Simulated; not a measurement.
**Which method gave which barrier?**

Saddle point of C2H4NS, doublet (C₂H₃N (CC#N) + HS → C₂H₂N ([CH2][C][N]) + H₂S; bonds formed: H1–S5; bonds broken: H1–C2), PBE0-D4/def2-TZVP structure:

```xyz
8
angstrom
H 0.7354 0.0268 0.5045
C -0.3796 0.8289 -0.0142
C -1.1593 -0.0523 -0.7827
N -1.7709 -0.8109 -1.4054
S 1.8468 -0.8313 0.9972
H -0.8023 1.1481 0.9334
H 0.1955 1.5687 -0.5614
H 1.3345 -1.8780 0.3285
```

Basis: def2-TZVPP, with def2-QZVPP for the basis limit; cores frozen in the correlated methods; orbitals are unrestricted. Extrapolation: Hartree–Fock as exp(−7.88 √X), correlation as X^−2.97. Four methods, as single points on the PBE0-D4 structures, gave these electronic barriers from the start structure: 16.4, 61.6, 89.3, 133.0 kJ/mol.

**Question.** The methods were, in alphabetical order, BHLYP-D4, HF, PBE0-D4, SPW92. Which gave which? (Judge from chemistry; the calculation decides.)

**Answer.** Computed: SPW92 16.4; PBE0-D4 61.6; BHLYP-D4 89.3; HF 133.0 kJ/mol. For comparison, CCSD(T) at an estimated basis limit (MP2 extrapolated from triple and quadruple zeta, plus CCSD(T) − MP2 in triple zeta) gives 87.2 kJ/mol.

T1 diagnostic: at most 0.029. ⟨S²⟩ of the unrestricted Hartree–Fock references: 0.76 to 0.93 (a pure state has 0.75). The unrestricted reference is spin-contaminated, which hurts MP2 most.

Labels in which every atom is bracketed show which atoms are joined, not bond orders.

For scale, one of the runs: CCSD(T)/def2-TZVPP, 191 basis functions, launched by `dft run in.yaml --threads 4 --pin off --events-out ev --progress --plain --max-ram 9574MiB`. Time: 2.6 min of wall clock on 4 CPU threads of an Arm Neoverse V1; the host was shared. Peak host memory: 5.4 GiB.
